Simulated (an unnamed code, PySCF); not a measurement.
Species: methanedithione, CS$_{2}$, charge 0, multiplicity 1. SMILES: [S+]#C[S-]
Geometry: optimised at B3LYP-D3(BJ)/def2-TZVP (unnamed code).

Wanted: atomisation energy (electronic, to ground-state atoms), in eV. Correlated levels leave the core frozen unless marked. Open shells are spin-unrestricted. No spin-orbit coupling. Non-relativistic. The coupled-cluster limit lacks core correlation, which all-electron functionals hold. Basis-set limits of correlation are two-point, X^-3; Hartree-Fock from the larger set.

```
level                            program  atomisation energy (eV)
------------------------  --------------  -----------------------
HF/cc-pV(T+d)Z                   unnamed                     7.11
revPBE-D3(BJ)/def2-TZVPD  unnamed + dftd3                    12.66
TPSSh/def2-TZVPD                   PySCF                    12.14
M06-2X/def2-TZVPD                  PySCF                    12.16
RPA@PBE/cc-pV(T+d)Z              unnamed                    10.89
MP2/aug-cc-pV(T+d)Z              unnamed                    12.47
```

### Question
What does CCSD(T)/CBS(cc-pV(T+d)Z,cc-pV(Q+d)Z) (unnamed code) give?

### Answer
12.06 eV
